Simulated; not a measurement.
Input file:

```yaml
crystal:
  periodic: [false, false, false]
  atoms:
    - {symbol: Ti, position_ang: [0.000000, 0.000000, 0.478734]}
    - {symbol: N, position_ang: [0.000000, 0.000000, -1.356571]}
    - {symbol: H, position_ang: [0.000000, 0.830954, -1.941822]}
    - {symbol: H, position_ang: [0.000000, -0.830954, -1.941822]}
basis:
  gaussian: {orbitals: def2-SVP}
total_charge: 1
magnetization: {spin_polarized: false, initial_magnetization: 2}
correlation: {method: sc_nevpt2, electrons: valence, active_space: {window: {electrons: 8, orbitals: 2}}}
scf: {lower_state_search: full}
```

```sh
$ dft run in.yaml --threads 1 --pin off --events-out ev --progress --plain --max-ram 2393MiB
```

(1) One thing in this input was set wrong on purpose, beside settings that are merely unusual. What is the gravest fault, and what does the program do?

## Answers

(1) Impossible active window. How the run ends: stopped by an error.
```
598 factors; integrals over basis functions are off by at most 1.3e-3 eV
mean field evaluation 1: about -24575.2415 eV, gradient 7.0e1 eV
mean field evaluation 2: about -24575.3335 eV, gradient 7.0e1 eV
mean field evaluation 4: about -24587.3856 eV, gradient 1.6e1 eV
mean field evaluation 8: about -24588.6338 eV, gradient 1.4e0 eV
mean field evaluation 16: about -24589.9762 eV, gradient 7.8e-1 eV
mean field evaluation 32: about -24589.6051 eV, gradient 2.2e0 eV
mean field evaluation 64: about -24589.9205 eV, gradient 7.6e-1 eV
mean field evaluation 96: about -24589.5741 eV, gradient 5.4e0 eV
mean field evaluation 128: about -24589.6838 eV, gradient 1.8e0 eV
mean field evaluation 160: about -24583.0515 eV, gradient 2.6e1 eV
mean field evaluation 192: about -24589.9559 eV, gradient 4.0e-1 eV
mean field evaluation 224: about -24589.6406 eV, gradient 3.4e-1 eV
mean field evaluation 256: about -24590.0022 eV, gradient 2.6e-1 eV
mean field evaluation 288: about -24589.9594 eV, gradient 5.7e0 eV
mean field evaluation 320: about -24586.3410 eV, gradient 3.7e0 eV
mean field evaluation 352: about -24589.9162 eV, gradient 3.6e-2 eV
mean field evaluation 384: about -24589.6378 eV, gradient 1.5e-1 eV
mean field evaluation 416: about -24517.3096 eV, gradient 8.3e1 eV
mean field evaluation 448: about -24545.8061 eV, gradient 1.1e2 eV
mean field evaluation 480: about -24587.2731 eV, gradient 3.8e0 eV
mean field evaluation 512: about -24584.0820 eV, gradient 6.1e-1 eV
mean field evaluation 544: about -24567.2970 eV, gradient 6.3e1 eV
mean field evaluation 576: about -24586.7614 eV, gradient 2.4e0 eV
mean field evaluation 608: about -24589.6159 eV, gradient 2.1e-5 eV
mean field -24590.01343735 eV, -903.6663261128 hartree, gradient 2.1e-6 eV, S^2 2.000000; 32 other end points of the search recorded, 0 dependent functions left out
reference -24590.01343735 eV, -903.6663261128 hartree; 16, 14 occupied and 39, 41 virtual orbitals, 598 factors
Error: 8 electrons in 2 orbitals form no window around the highest filled level of the reference
```

The calculation behind this (4 atoms in its input) lasted 7 s of wall time on one thread of Arm Neoverse V2. The host was shared, so the time is rough. The program was a development build.
